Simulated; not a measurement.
Born–Oppenheimer molecular dynamics of BFH3N (6 atoms, charge 0, multiplicity 1). It starts from a relaxed structure.

Theory: RKS BHLYP/6-31G.

```
ensemble        : NVT, Langevin thermostat
time step       : 0.5 fs
steps asked     : 250
set temperature : 3000 K
friction        : 0.005 /fs
seed            : 580211
```

Frames 0.5 fs apart, positions in Å.

Velocities at 75 fs (Å/ps):

```
B -9.21 7.00 -4.98
N 21.37 -10.64 -21.13
H 29.03 -9.68 -83.33
H -29.47 -48.46 -7.33
H 63.46 -41.49 -35.74
F -14.41 -8.16 10.68
```

```xyz
6
Properties=species:S:1:pos:R:3 time_fs=75 energy_less_start_eV=0.886 T=2783
B -0.123 -0.390 -0.467
N 0.815 -0.873 0.557
H 0.450 -0.676 1.574
H 1.708 -0.669 0.203
H 0.098 -0.193 -1.585
F -1.536 -0.272 -0.158
6
Properties=species:S:1:pos:R:3 time_fs=75.5 energy_less_start_eV=0.849 T=2739
B -0.128 -0.386 -0.469
N 0.825 -0.878 0.546
H 0.466 -0.683 1.530
H 1.696 -0.694 0.201
H 0.130 -0.215 -1.601
F -1.543 -0.276 -0.153
6
Properties=species:S:1:pos:R:3 time_fs=76 energy_less_start_eV=0.868 T=2956
B -0.133 -0.382 -0.471
N 0.835 -0.881 0.536
H 0.487 -0.695 1.481
H 1.691 -0.719 0.203
H 0.165 -0.237 -1.617
F -1.550 -0.279 -0.148
6
Properties=species:S:1:pos:R:3 time_fs=76.5 energy_less_start_eV=0.944 T=2849
B -0.140 -0.379 -0.472
N 0.844 -0.884 0.525
H 0.512 -0.709 1.430
H 1.697 -0.742 0.204
H 0.201 -0.257 -1.632
F -1.557 -0.283 -0.143
6
Properties=species:S:1:pos:R:3 time_fs=77 energy_less_start_eV=1.070 T=2871
B -0.146 -0.376 -0.474
N 0.851 -0.887 0.514
H 0.540 -0.724 1.381
H 1.716 -0.762 0.204
H 0.237 -0.277 -1.643
F -1.563 -0.286 -0.138
6
Properties=species:S:1:pos:R:3 time_fs=77.5 energy_less_start_eV=1.233 T=2624
B -0.153 -0.373 -0.476
N 0.858 -0.889 0.501
H 0.569 -0.738 1.340
H 1.748 -0.783 0.202
H 0.270 -0.297 -1.651
F -1.569 -0.289 -0.134
6
Properties=species:S:1:pos:R:3 time_fs=78 energy_less_start_eV=1.364 T=2374
B -0.160 -0.372 -0.477
N 0.863 -0.891 0.487
H 0.597 -0.751 1.314
H 1.785 -0.805 0.201
H 0.300 -0.315 -1.655
F -1.573 -0.291 -0.129
6
Properties=species:S:1:pos:R:3 time_fs=78.5 energy_less_start_eV=1.334 T=2399
B -0.166 -0.371 -0.478
N 0.868 -0.892 0.471
H 0.621 -0.763 1.310
H 1.824 -0.826 0.199
H 0.324 -0.333 -1.656
F -1.576 -0.293 -0.124
6
Properties=species:S:1:pos:R:3 time_fs=79 energy_less_start_eV=1.165 T=2595
B -0.172 -0.371 -0.480
N 0.873 -0.894 0.454
H 0.641 -0.772 1.328
H 1.861 -0.847 0.196
H 0.343 -0.348 -1.654
F -1.579 -0.295 -0.118
6
Properties=species:S:1:pos:R:3 time_fs=79.5 energy_less_start_eV=1.025 T=2662
B -0.178 -0.372 -0.482
N 0.877 -0.894 0.435
H 0.658 -0.782 1.360
H 1.894 -0.871 0.190
H 0.356 -0.361 -1.646
F -1.582 -0.298 -0.112
6
Properties=species:S:1:pos:R:3 time_fs=80 energy_less_start_eV=1.021 T=2749
B -0.184 -0.373 -0.484
N 0.881 -0.895 0.416
H 0.677 -0.794 1.401
H 1.922 -0.897 0.183
H 0.363 -0.373 -1.635
F -1.585 -0.300 -0.107
6
Properties=species:S:1:pos:R:3 time_fs=80.5 energy_less_start_eV=1.138 T=2555
B -0.189 -0.376 -0.486
N 0.885 -0.894 0.397
H 0.698 -0.806 1.442
H 1.943 -0.922 0.177
H 0.366 -0.384 -1.620
F -1.588 -0.303 -0.102
```

Of the whole run (125 fs, mean temperature of the second half 2331 K): The mean temperature of the second half is 22 % below the set value. A run of 0.12 ps of so small a system gives no equilibrium averages. Limits of this set-up: no polarisation functions.

Run time: 3.4 min on 1 thread of Arm Neoverse V1 (shared host), peak memory 0.077 GiB.
